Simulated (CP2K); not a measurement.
# C2F4 (SMILES FC(F)=C(F)F) at HF/6-31G(d) (spherical functions)

What is the vertical singlet–triplet gap of C2F4 at HF/6-31G* (spherical functions)? 

The results are computed with CP2K 2026.2.

1 further run of the same task is left out (set aside as unsound or not needed).

### 1 The molecule

C2F4: 6 atoms, total charge 0, spin state singlet. SMILES: `FC(F)=C(F)F`. The shape is that of a PBE0-D4/def2-TZVP optimisation.

Bond lengths: F1–C2 1.310 Å, C2–F3 1.310 Å, C2–C4 1.320 Å, C4–F5 1.310 Å, C4–F6 1.310 Å. Angles: F1–C2–F3 113.3°, F1–C2–C4 123.4°, F3–C2–C4 123.4°, C2–C4–F5 123.4°, C2–C4–F6 123.4°, F5–C4–F6 113.3°.

### 2 The energy at HF/6-31G(d) (spherical functions)

run.inp

```
&GLOBAL
   PROJECT run
   RUN_TYPE ENERGY
   PRINT_LEVEL MEDIUM
&END

&FORCE_EVAL
   METHOD QUICKSTEP
   &DFT
      BASIS_SET_FILE_NAME ./6_31gs.basis
      POTENTIAL_FILE_NAME POTENTIAL
      &QS
         METHOD GAPW
         EPS_DEFAULT 1.0E-10
      &END
      &MGRID
         CUTOFF 280
         REL_CUTOFF 50
         NGRIDS 4
      &END
      &POISSON
         PERIODIC NONE
         POISSON_SOLVER MULTIPOLE
      &END
      &SCF
         SCF_GUESS ATOMIC
         EPS_SCF 1.0E-07
         MAX_SCF 100
         ADDED_MOS 10
         &DIAGONALIZATION
            ALGORITHM STANDARD
         &END
         &MIXING
            METHOD DIRECT_P_MIXING
            ALPHA 0.4
         &END
      &END
      &XC
         &XC_FUNCTIONAL NONE
         &END
         &HF
            FRACTION 1
            &SCREENING
               EPS_SCHWARZ 1.0E-10
            &END
            &MEMORY
               MAX_MEMORY 1050
            &END
         &END
      &END
      &PRINT
         &MOMENTS
            PERIODIC F
            REFERENCE COM
            MAX_MOMENT 1
         &END
         &MO ON
            ENERGIES T
            OCCUPATION_NUMBERS T
            NDIGITS 6
            &EACH
               QS_SCF 0
            &END
            ADD_LAST NUMERIC
         &END
         &LOWDIN ON
         &END
         &HIRSHFELD OFF
         &END
      &END
   &END
   &SUBSYS
      &CELL
         ABC 9.3 10 8.7
         PERIODIC NONE
      &END
      &COORD
         F      1.169200    -1.134500    -0.708000
         C      0.202500    -0.640200     0.025700
         F     -0.337500    -1.520600     0.832300
         C     -0.188400     0.618800    -0.041100
         F      0.351500     1.499300    -0.847600
         F     -1.155200     1.113100     0.692600
      &END
      &TOPOLOGY
         &CENTER_COORDINATES
         &END
      &END
      &KIND F
         BASIS_SET 6-31Gs
         POTENTIAL ALL
         LEBEDEV_GRID 194
         RADIAL_GRID 100
      &END
      &KIND C
         BASIS_SET 6-31Gs
         POTENTIAL ALL
         LEBEDEV_GRID 194
         RADIAL_GRID 100
      &END
   &END
&END
```

Command:

```
$ OMP_NUM_THREADS=1 cp2k.psmp run.inp > run.out
```

The program printed:

```text
CP2K| version string:                                       CP2K version 2026.2
[...]
 GLOBAL| Method name                                                        CP2K
[...]
 GLOBAL| Run type                                                         ENERGY
[...]
 DFT| Spin restricted Kohn-Sham (RKS) calculation                            RKS
 DFT| Multiplicity                                                             1
[...]
 DFT| Charge                                                                   0
[...]
 QS| Method:                                                                GAPW
[...]
 QS| Density cutoff [a.u.]:                                                140.0
[...]
 QS| Relative density cutoff [a.u.]:                                        25.0
[...]
                             - Atoms:                                          6
[...]
                             - Spherical basis functions:                     84
[...]
 Number of electrons:                                                         48
[...]
     1 P_Mix/Diag. 0.40E+00    1.7     0.55034258      -474.8085451081 -4.75E+02
[...]
    14 DIIS/Diag.  0.89E-07    0.2     0.00000007      -473.4093949595 -2.73E-12
  *** SCF run converged in    14 steps ***
[...]
  Overlap energy of the core charge distribution:               0.00000632377293
  Self energy of the core charge distribution:               -476.47905197729517
  Core Hamiltonian energy:                                    -33.49305202205045
  Hartree energy:                                              65.15320016667603
  Exchange-correlation energy:                                  0.00000000000000
  Hartree-Fock Exchange energy:                               -50.72732312567946
[...]
                     Mulliken Population Analysis
 #  Atom  Element  Kind  Atomic population                           Net charge
       1     F        1          9.373925                             -0.373925
       2     C        2          5.252033                              0.747967
       3     F        1          9.374027                             -0.374027
       4     C        2          5.252034                              0.747966
       5     F        1          9.374002                             -0.374002
       6     F        1          9.373979                             -0.373979
 # Total charge                             48.000000                 -0.000000
[...]
  Dipole moment [Debye]
    X=  0.4723608E-03 Y= -0.2426209E-03 Z= -0.3282145E-03  Total=      0.0006243
 ENERGY| Total FORCE_EVAL ( QS ) energy [hartree]           -473.409394959523809
[...]
```

Wall time 5.1 s (1 thread of Arm Neoverse V2, shared host); peak memory 0.47 GiB.

### 3 The triplet

molecule.xyz

```xyz
6

F      1.169200    -1.134500    -0.708000
C      0.202500    -0.640200     0.025700
F     -0.337500    -1.520600     0.832300
C     -0.188400     0.618800    -0.041100
F      0.351500     1.499300    -0.847600
F     -1.155200     1.113100     0.692600
```

qs.inp

```
&GLOBAL
   PROJECT qs
   RUN_TYPE ENERGY
   PRINT_LEVEL MEDIUM
&END

&FORCE_EVAL
   METHOD QUICKSTEP
   &DFT
      BASIS_SET_FILE_NAME ./6_31gs.basis
      POTENTIAL_FILE_NAME POTENTIAL
      CHARGE 0
      MULTIPLICITY 3
      LSD T
      &QS
         METHOD GAPW
         EPS_DEFAULT 1.0E-10
      &END
      ! real-space grids
      &MGRID
         CUTOFF 280
         REL_CUTOFF 50
         NGRIDS 4
      &END
      ! no periodic images
      &POISSON
         PERIODIC NONE
         POISSON_SOLVER MULTIPOLE
      &END
      &SCF
         SCF_GUESS ATOMIC
         EPS_SCF 1.0E-06
         MAX_SCF 50
         &OT ON
            MINIMIZER DIIS
            PRECONDITIONER FULL_ALL
         &END
         &OUTER_SCF
            EPS_SCF 1.0E-06
            MAX_SCF 10
         &END
      &END
      ! functional
      &XC
         &XC_FUNCTIONAL NONE
         &END
         ! exact exchange
         &HF
            FRACTION 1
            &SCREENING
               EPS_SCHWARZ 1.0E-10
               SCREEN_ON_INITIAL_P F
            &END
            &INTERACTION_POTENTIAL
               POTENTIAL_TYPE COULOMB
            &END
            &MEMORY
               MAX_MEMORY 1050
            &END
         &END
      &END
      &PRINT
         &MOMENTS
            PERIODIC F
            REFERENCE COM
            MAX_MOMENT 1
         &END
         &MO_CUBES
            NLUMO 5
            NHOMO -1
            WRITE_CUBE F
         &END
         &LOWDIN ON
         &END
         &HIRSHFELD OFF
         &END
      &END
   &END
   ! atoms, cell and kinds
   &SUBSYS
      &CELL
         ABC [angstrom] 9.3 10 8.7
         PERIODIC NONE
      &END
      &TOPOLOGY
         COORD_FILE_NAME molecule.xyz
         COORD_FILE_FORMAT XYZ
         &CENTER_COORDINATES
         &END
      &END
      &KIND F
         BASIS_SET 6-31Gs
         POTENTIAL ALL
         LEBEDEV_GRID 194
         RADIAL_GRID 100
      &END
      &KIND C
         BASIS_SET 6-31Gs
         POTENTIAL ALL
         LEBEDEV_GRID 194
         RADIAL_GRID 100
      &END
   &END
&END
```

Command:

```
$ OMP_NUM_THREADS=1 cp2k.psmp -i qs.inp -o qs.out
```

The program printed:

```text
CP2K| version string:                                       CP2K version 2026.2
[...]
 GLOBAL| Method name                                                        CP2K
[...]
 GLOBAL| Run type                                                         ENERGY
[...]
 DFT| Spin unrestricted (spin-polarized) Kohn-Sham calculation               UKS
 DFT| Multiplicity                                                             3
[...]
 DFT| Charge                                                                   0
[...]
 QS| Method:                                                                GAPW
[...]
 QS| Density cutoff [a.u.]:                                                140.0
[...]
 QS| Relative density cutoff [a.u.]:                                        25.0
[...]
                             - Atoms:                                          6
[...]
                             - Spherical basis functions:                     84
[...]
 Number of electrons:                                                         25
[...]
     1 OT DIIS     0.15E+00    1.7     0.18588360      -449.7352101749 -4.50E+02
[...]
    15 OT DIIS     0.15E+00    0.4     0.00000057      -473.2574360009 -3.28E-09
  *** SCF run converged in    15 steps ***
[...]
  Overlap energy of the core charge distribution:               0.00000632377293
  Self energy of the core charge distribution:               -476.47905197729517
  Core Hamiltonian energy:                                    -32.95958685172291
  Hartree energy:                                              64.82557733054821
  Exchange-correlation energy:                                  0.00000000000000
  Hartree-Fock Exchange energy:                               -50.86271447200945
[...]
                     Mulliken Population Analysis
 #  Atom  Element  Kind  Atomic population (alpha,beta) Net charge  Spin moment
       1     F        1         4.690422     4.684849    -0.375271     0.005573
       2     C        2         3.119126     2.130239     0.750635     0.988888
       3     F        1         4.690445     4.684903    -0.375348     0.005542
       4     C        2         3.119133     2.130240     0.750626     0.988893
       5     F        1         4.690439     4.684881    -0.375320     0.005558
       6     F        1         4.690434     4.684889    -0.375323     0.005545
 # Total charge and spin       25.000000    23.000000     0.000000     2.000000
[...]
  Dipole moment [Debye]
    X=  0.4277588E-03 Y= -0.2329122E-03 Z= -0.3791158E-03  Total=      0.0006172
[...]
 WARNING : did not converge in ot_eigensolver
 number of iterations          299  exceeded maximum
 current gradient / target gradient   2.5252097021924015E-005  /    1.0000000000000001E-005
[...]
 HOMO - LUMO gap [eV] :   19.149224
 ENERGY| Total FORCE_EVAL ( QS ) energy [hartree]           -473.257436000918915
[...]
```

It took 27 s on 1 thread of Arm Neoverse V2, shared host; peak memory 0.49 GiB.

### 4 Outcome

At HF/6-31G* (spherical functions):

| quantity | value |
| --- | --- |
| singlet: total energy | -473.40939 Eh |
| singlet: dipole moment | 0.00 D |
| singlet: HOMO energy | -10.65 eV |
| singlet: LUMO energy | 5.50 eV |
| singlet: HOMO–LUMO gap | 16.16 eV |
| triplet: total energy | -473.25744 Eh |
| triplet: dipole moment | 0.00 D |
| triplet: HOMO energy (highest over α and β) | -6.70 eV |
| triplet: LUMO energy (lowest over α and β) | 1.29 eV |
| triplet: ⟨S²⟩ | 2.020 |
| vertical energy of the triplet above the singlet | 4.135 eV |

At this shape the triplet lies 4.14 eV (399 kJ/mol) above the singlet.
